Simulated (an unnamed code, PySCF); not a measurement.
Molecule: C3H13N3Si, net charge 0, singlet state. 
Geometry from a B3LYP-D3(BJ)/def2-TZVP (unnamed code) optimisation:
```xyz
20

C      2.8801     0.0349    -0.1058
N      1.5969    -0.4133    -0.6212
Si     0.0915    -0.2203     0.1893
N     -0.8119     1.2400     0.1114
C     -0.6203     2.3929     0.9744
N     -0.9094    -1.4151    -0.5249
C     -2.3419    -1.5762    -0.3357
H      2.8398     0.0678     0.9842
H      3.1637     1.0356    -0.4544
H      3.6823    -0.6565    -0.3794
H      1.5819    -0.5104    -1.6256
H      0.4524    -0.3181     1.6287
H     -1.2927     1.4570    -0.7489
H     -1.5748     2.8575     1.2388
H      0.0193     3.1652     0.5303
H     -0.1477     2.0727     1.9044
H     -0.4462    -2.2580    -0.8275
H     -2.8402    -1.8483    -1.2713
H     -2.7668    -0.6322     0.0040
H     -2.5900    -2.3388     0.4119
```


Wanted: enthalpy of formation at 298 K (from the atomisation energy, B3LYP-D3(BJ)/def2-TZVP harmonic zero-point and thermal terms from PySCF, and the atoms' enthalpies of formation in the G2/97 table, which holds older values for B and Si; no spin-orbit terms, and no core term in the frozen-core levels), in eV. Correlated levels leave the core frozen unless marked. UHF or UKS for open shells. Spin-orbit coupling is left out. Non-relativistic. The coupled-cluster limit lacks core correlation, which all-electron functionals hold. CBS marks a two-point X^-3 extrapolation of the correlation energy; Hartree-Fock from the larger set. The bracket is a focal-point correction in the basis named.

```
level                           program  enthalpy of formation at 298 K (eV)
-----------------------  --------------  -----------------------------------
revPBE/def2-TZVPD               unnamed                                -0.19
B2GP-PLYP-D4/def2-TZVPD  unnamed + dftd4                                -0.98
B2PLYP/def2-TZVPD               unnamed                                -1.02
MP2/aug-cc-pV(D+d)Z             unnamed                                 2.88
```

Task: Predict the RI-MP2/CBS(aug-cc-pV(T+d)Z,aug-cc-pV(Q+d)Z)+[CCSD(T)-MP2]/aug-cc-pV(T+d)Z result (unnamed code).

Result: -2.12 eV
